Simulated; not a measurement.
The same path of BFH2 (4 atoms, charge 0, multiplicity 1) was run twice with different band settings. Lost on the way: B1–F2, B1–H3. Made: F2–H3.

The calculation used RKS B3LYP-D4/def2-mTZVP.

Relaxed end points:

```xyz
4
Properties=species:S:1:pos:R:3
B 0.307 0.000 0.125
F 0.365 0.000 1.448
H 1.334 0.000 -0.476
H -0.770 0.000 -0.383
```

```xyz
4
Properties=species:S:1:pos:R:3
B -0.375 0.000 -0.441
F 1.804 0.000 1.520
H 1.096 0.000 0.873
H -1.288 0.000 -1.238
```

Common settings: spring 5.0 eV/Å²; optimiser quadratic models (default); start path through a guess of the saddle point; force threshold 0.05 eV/Å; iteration limit 60; end points relaxed.

| run | movable images | climbing image |
| --- | --- | --- |
| 1 | 7 | yes |
| 2 | 1 | no |

Problem. What does each run give, and how far can it be trusted?

Solution. Run 1: converged after 13 iterations, highest image 5.264 eV above the first end. Neighbouring images differ by up to 2.1 eV, so the band resolves the path poorly. A vibrational analysis at the climbing image gives one clearly imaginary mode, 514i cm⁻¹: a first-order saddle point.
Run 2: converged after 8 iterations, highest image 5.322 eV above the first end. Neighbouring images differ by up to 5.3 eV, so the band resolves the path poorly. No image climbed, so the highest image needn't sit at the top of the path. So few images can step over the top or miss a turn of the path.
The orbitals stay closed-shell, which can raise the energy where a bond breaks towards radicals; this wasn't checked here.

Wall time of the runs: B3LYP-D4/def2-mTZVP relaxation (2 runs, 4 atoms), 2.3 to 7 s each; B3LYP-D4/def2-mTZVP vibrational analysis, 9.2 s; B3LYP-D4/def2-mTZVP path search (2 runs, 4 atoms), 5.5 to 50 s each. They ran on one thread of Arm Neoverse V2. The times give a sense of scale, and aren't a controlled comparison. The hosts were shared, so the times are rough. The program was a development build.
